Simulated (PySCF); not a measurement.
## NMR data sheet: Acetyl Cyanide

```yaml
Formula: C3H3NO
SMILES: CC(=O)C#N
Degrees_of_unsaturation: 3
Carbon_signals: 3
Proton_signals: 1
```

Bonds (- single, = double, # triple, : aromatic): C1-C2 1.496 Å, C2=O3 1.201 Å, C2-C4 1.483 Å, C4#N5 1.158 Å. C1 carries H6, H7, H8.

- HF/pcSseg-2 with gauge-including orbitals
- J: B3LYP/pcJ-1
- PBE0-D3(BJ)/def2-SVP structure
- program: PySCF 2.14.0 with density-fitted response routines
- isolated molecule, no relativistic terms, single conformer, one averaged value for each set of equivalent atoms

Referencing at the same level of theory: ¹H (σ = 31.68 ppm), ¹³C (σ = 191.47 ppm) vs TMS; ¹⁵N (σ = 260.75 ppm) vs NH3; ¹⁷O (σ = 326.33 ppm) against H2O.

| carbon | δC, type | δH (multiplicity, J in Hz) | HMBC from (abs. J ≥ 3 Hz) | span of the C tensor (ppm) |
| --- | --- | --- | --- | --- |
| C1 | 31.3, CH3 | 2.38 (s) | – | 56 |
| C2 | 184.7, C | – | H6/H7/H8 | 243 |
| C4 | 120.9, C | – | – | 361 |

Other nuclei:
| atoms | nucleus | environment | δ (ppm) | σ (ppm) |
| --- | --- | --- | --- | --- |
| N5 | ¹⁵N | nitrile nitrogen | 317.1 | -56.3 |
| O3 | ¹⁷O | carbonyl oxygen of an acyl cyanide | 712.8 | -386.4 |

Selected couplings (Hz, signed; the shortest-range and largest first, 30 at most; isotopes ¹³C, ¹H, ¹⁵N): ¹J(C1,H6) 138.0, ¹J(C2,C4) 75.3, ¹J(C1,C2) 53.9, ¹J(C4,N5) -15.5, ²J(C1,C4) 23.2, ²J(C2,N5) 3.0.

Carbon types of the structure: 2 × C, 1 × CH3, which accounts for all hydrogens. δC 184.7: acyl cyanide carbonyl carbon. δC 120.9: nitrile carbon; this is the usual window of a C≡N carbon, which has no attached hydrogen. δC 31.3: methyl carbon α to a carbonyl; α to the electron-withdrawing carbonyl group. δH 2.38: hydrogen on a methyl carbon α to a carbonyl; α to C=O.

Shifts are as computed, not scaled to solution data. Of 1211 compounds with measured shifts, 218 miss one by over three times the rms of a fit or turn the order of signals round; such compounds aren't used in these exercises. Unscaled 17O shifts of doubly bonded oxygen tend to come out too high, by tens of ppm or more. Experimental scales use liquid or dissolved standards, which lie at an offset from isolated NH3 (liquid NH3: subtract about 20 ppm) and H2O (liquid H2O: subtract about 36 ppm). Unscaled 15N shifts of sp2 nitrogen come out 20 to 40 ppm too high even then.

Wall time of the runs with 8 atoms in the input: HF/pcSseg-2 NMR shielding, 13 s; B3LYP/pcJ-1 indirect spin-spin coupling, 26 s. They ran on one thread of Arm Neoverse N1. Each time covers all that its run computed. The hosts were shared with other jobs.
